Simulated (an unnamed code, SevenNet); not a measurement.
## K3Sb (P6₃/mmc, No. 194): properties by level of theory

```tsv
level (code)	lattice parameter a (Å)	c axis length (Å)
SevenNet-0 (SevenNet)	6.099	___
SevenNet-l3i5 (SevenNet)	6.121	___
PBEsol (unnamed code)	6.016	10.677
PBE-D3(BJ) (unnamed code)	___	___
PBE-D4 (unnamed code)	6.064	10.761
r²SCAN (unnamed code)	___	10.762
```

Q: Fill in the missing entries.

A: 
- SevenNet-0 (SevenNet), c axis length (Å): 10.872
- SevenNet-l3i5 (SevenNet), c axis length (Å): 10.852
- PBE-D3(BJ) (unnamed code), lattice parameter a (Å): 6.001
- PBE-D3(BJ) (unnamed code), c axis length (Å): 10.628
- r²SCAN (unnamed code), lattice parameter a (Å): 6.072

The unnamed code's density-functional and Hartree–Fock values are scalar-relativistic unless marked +SOC, with PAW data made under PBE.

Computed values are for the static lattice.
